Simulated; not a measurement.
Input for the program: R-CCSD(T)/aug-cc-pVQZ on CH2O (SMILES C=O).

Input:
```yaml
crystal:
  periodic: [false, false, false]
  atoms:
    - {symbol: C, position_ang: [0.56148386, -0.24332886, 3.19898046]}
    - {symbol: O, position_ang: [-0.48424015, 0.02542717, 3.72043595]}
    - {symbol: H, position_ang: [0.83024462, -1.28006895, 2.91903491]}
    - {symbol: H, position_ang: [1.31858377, 0.52981404, 2.96558228]}
basis:
  gaussian:
    orbitals: aug-cc-pVQZ
magnetization: {spin_polarized: false}
correlation: {method: ccsd_t, electrons: outside_noble_gas}
scf: {lower_state_search: off}
```

The log:

```
WARN dft: RAYON_NUM_THREADS=2 ignored (pool sized by the plan → 2); use --threads N
Functional definition: HF
these checks for a lower state are left out or cut short: stability, starts, cluster_reference, orbital_swaps, neighbouring_geometries, increment
integrals: 1.65 GiB planned
1506 factors; integrals over basis functions are off by at most 8.2e-4 eV
mean field: 0.81 GiB planned
mean field evaluation 1: about -3097.9729 eV, gradient 3.2e1 eV
mean field evaluation 2: about -3097.9731 eV, gradient 3.2e1 eV
mean field evaluation 4: about -3099.9401 eV, gradient 2.3e0 eV
mean field evaluation 8: about -3099.9666 eV, gradient 1.4e-1 eV
mean field -3099.96672022 eV, -113.9216757353 hartree, gradient 1.0e-6 eV, S^2 0.000000; 0 other end points of the search recorded, 0 dependent functions left out
2 core orbitals not correlated
reference -3099.96672022 eV, -113.9216757353 hartree; 6, 6 occupied and 244, 244 virtual orbitals, 1506 factors
second order -11.61335982 eV of doubles, -0.00000000 eV of singles
coupled cluster: 1.97 GiB planned
cycle   1  -11.36381275 eV  change    2.5e-1 eV  update   8.2e-2
cycle   2  -11.68086897 eV  change   -3.2e-1 eV  update   2.7e-2
cycle   3  -11.76606741 eV  change   -8.5e-2 eV  update   1.3e-2
cycle   4  -11.75494997 eV  change    1.1e-2 eV  update   3.4e-3
cycle   5  -11.75516637 eV  change   -2.2e-4 eV  update   1.5e-3
cycle   6  -11.75600087 eV  change   -8.3e-4 eV  update   4.8e-4
cycle   7  -11.75586633 eV  change    1.3e-4 eV  update   1.8e-4
cycle   8  -11.75579855 eV  change    6.8e-5 eV  update   5.7e-5
cycle   9  -11.75581645 eV  change   -1.8e-5 eV  update   2.1e-5
cycle  10  -11.75581954 eV  change   -3.1e-6 eV  update   5.8e-6
perturbative correction -0.50500046 eV, -0.0185584245 hartree
Total energy: -3112.22754022 eV, -114.3722525597 hartree
Checks for a lower state left out: stability, starts, cluster_reference, orbital_swaps, neighbouring_geometries, increment
```

Self-consistency was reached.

Cost: about 13 core-minutes (a rough figure).
